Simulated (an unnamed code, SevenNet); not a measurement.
Lattice parameter a (Å) of 22 elemental metals, computed with the machine-learned potential SevenNet-0 (trained on PBE and PBE+U data) and with r²SCAN (unnamed code, plane waves, PAW). The set holds measured phases with no doubt noted on the run or the magnetic state but for the caveats below. 19 more of the class have both values but aren't in it, for one of these reasons: built or high-temperature cells, doubts on the run or the magnetic state, unlike cells, values of zero, layered or molecular crystals, cells that aren't cubic. Solids without a value at one level (not run, failed, or a magnetic order lost), or held back for tests, aren't counted.

All rows, in order of the shift (worked out from unrounded values):

```
solid   SevenNet-0  r²SCAN  shift (%)
------  ----------  ------  ---------
fcc Ag       4.167   4.104      -1.52
fcc Rh       3.849   3.800      -1.28
fcc Pd       3.955   3.908      -1.18
fcc Al       4.038   3.992      -1.14
fcc Au       4.171   4.125      -1.11
fcc Cu       3.613   3.577      -0.99
fcc Pt       3.979   3.940      -0.97
fcc Pb       5.038   4.994      -0.89
fcc Ir       3.878   3.844      -0.87
fcc Ni       3.505   3.478      -0.76
bcc W        3.190   3.169      -0.67
bcc V        2.999   2.982      -0.55
bcc Mo       3.167   3.151      -0.52
bcc Nb       3.320   3.303      -0.49
bcc Ta       3.320   3.305      -0.47
bcc K        5.330   5.348      +0.34
bcc Na       4.205   4.223      +0.43
bcc Ba       5.036   5.070      +0.69
bcc Fe       2.846   2.866      +0.71
fcc Ca       5.524   5.568      +0.79
fcc Sr       6.033   6.101      +1.13
bcc Li       3.428   3.477      +1.42
```

The shift from SevenNet-0 to r²SCAN has a median of -0.61 %, and eight in ten lie between -1.18 % and +0.78 %; r²SCAN is the larger in 7 of 22.

The unnamed code's runs of these crystals have no spin polarisation, but for bcc Fe, fcc Ni. A magnetic state wasn't tried for fcc Pd, bcc V, fcc Pt, fcc Rh with meta-GGA or hybrid levels, which favour moments.

Density-functional runs with spin start from parallel moments for bcc Fe, parallel moments for fcc Ni.

Spin–orbit coupling is left out, also for the solids with elements from indium on (bcc Ta, fcc Pt, bcc Ba, bcc W, fcc Ir, fcc Pb, fcc Au); its size isn't shown.

The unnamed code's density-functional and Hartree–Fock values are scalar-relativistic unless marked +SOC, with PAW data made under PBE.
